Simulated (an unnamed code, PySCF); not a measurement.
Stretching the C1–N2 bond in CHN (SMILES C#N) (multiplicity 1 held, fragments rigid). Energies count from the point at 1.146 Å.
Geometry at that point (charge 0, multiplicity 1):
```xyz
3

C      0.00000     0.00000    -0.49688
N      0.00000     0.00000     0.64928
H      0.00000     0.00000    -1.56363
```

Unrestricted levels (U-) break spin symmetry where that is lower. Active spaces are followed from a long bond inwards. Levels need not reach the same state.

Frozen-core correlation. Rows in 3-21G, 6-31G* carry no dispersion term and start afresh at each structure (6-31G* with six Cartesian d functions). MP2/6-31G* freezes PySCF's default core.

The values were computed with the unnamed code (Gaussian basis) for Hartree–Fock, density functionals and correlated methods; PySCF for 3-21G rows, 6-31G* rows.

Other levels give for the energy at R = 3.668 Å: U-PBE/cc-pVTZ 1069.5; U-B3LYP/cc-pVTZ 1040.3; U-wB97X-V/cc-pVTZ 1043.3; FIC-MRCISD+Q on CASSCF(6,6)/cc-pVTZ 982.9 kJ/mol.

### Question
What do these common cheap choices give for the same quantity: R-HF/3-21G, R-HF/6-31G*, R-B3LYP/6-31G*, R-MP2/6-31G*?

### Answer
R-HF/3-21G 1626.3; R-HF/6-31G* 1639.8; R-B3LYP/6-31G* 1446.5; R-MP2/6-31G* 1376.7 kJ/mol. They span 1376.7 to 1639.8 kJ/mol.

Doubts at one or more of the structures used: a restricted determinant that unrestricted orbitals would lower (R-HF/3-21G, R-HF/6-31G*, R-B3LYP/6-31G*, R-MP2/6-31G*); a spin-contaminated determinant (U-PBE/cc-pVTZ, U-B3LYP/cc-pVTZ, U-wB97X-V/cc-pVTZ).

The unnamed code is a first-principles code.
